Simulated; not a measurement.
Input file for the program: R-CCSD(T)/aug-cc-pVTZ on CHN (SMILES C#N) with ghost functions, monomers drawn apart or pushed together.

Input:
```yaml
crystal:
  periodic: [false, false, false]
  atoms:
    - {symbol: C, position_ang: [-0.29666528, 1.08823510, 5.37870462]}
    - {symbol: N, position_ang: [-0.46904365, 1.38267500, 6.47326104]}
    - {symbol: H, position_ang: [-0.13628475, 0.81371546, 4.35715472]}
basis:
  gaussian:
    orbitals: aug-cc-pVTZ
    ghost_atoms:
      - {symbol: C, position_ang: [0.49743472, -0.31961376, 0.05101062]}
      - {symbol: O, position_ang: [0.64720353, -0.59820713, -1.02636477]}
magnetization: {spin_polarized: false}
correlation: {method: ccsd_t, electrons: outside_noble_gas}
scf: {lower_state_search: off}
```

It printed:

```
WARN dft: RAYON_NUM_THREADS=1 ignored (pool sized by the plan → 1); use --threads N
Functional definition: HF
these checks for a lower state are left out or cut short: stability, starts, cluster_reference, orbital_swaps, neighbouring_geometries, increment
integrals: 0.85 GiB planned
1248 factors; integrals over basis functions are off by at most 1.0e-3 eV
mean field: 0.41 GiB planned
mean field evaluation 1: about -2526.2380 eV, gradient 2.9e1 eV
mean field evaluation 2: about -2526.2422 eV, gradient 2.9e1 eV
mean field evaluation 4: about -2528.1750 eV, gradient 2.9e0 eV
mean field evaluation 8: about -2528.2078 eV, gradient 1.4e-4 eV
mean field -2528.20782933 eV, -92.9099240470 hartree, gradient 1.0e-6 eV, S^2 0.000000; 0 other end points of the search recorded, 0 dependent functions left out
2 core orbitals not correlated
reference -2528.20782933 eV, -92.9099240470 hartree; 5, 5 occupied and 200, 200 virtual orbitals, 1248 factors
second order -9.49654213 eV of doubles, -0.00000000 eV of singles
coupled cluster: 1.04 GiB planned
cycle   1  -9.20662617 eV  change    2.9e-1 eV  update   8.0e-2
cycle   2  -9.52515113 eV  change   -3.2e-1 eV  update   2.5e-2
cycle   3  -9.59284373 eV  change   -6.8e-2 eV  update   1.1e-2
cycle   4  -9.59228231 eV  change    5.6e-4 eV  update   2.8e-3
cycle   5  -9.59512295 eV  change   -2.8e-3 eV  update   1.1e-3
cycle   6  -9.59562722 eV  change   -5.0e-4 eV  update   2.5e-4
cycle   7  -9.59564543 eV  change   -1.8e-5 eV  update   6.9e-5
cycle   8  -9.59568680 eV  change   -4.1e-5 eV  update   1.8e-5
cycle   9  -9.59569567 eV  change   -8.9e-6 eV  update   5.8e-6
perturbative correction -0.49645808 eV, -0.0182444979 hartree
Total energy: -2538.29998307 eV, -93.2808038564 hartree
Checks for a lower state left out: stability, starts, cluster_reference, orbital_swaps, neighbouring_geometries, increment
```

Self-consistency was reached.

Cost: very roughly 4 core-minutes.
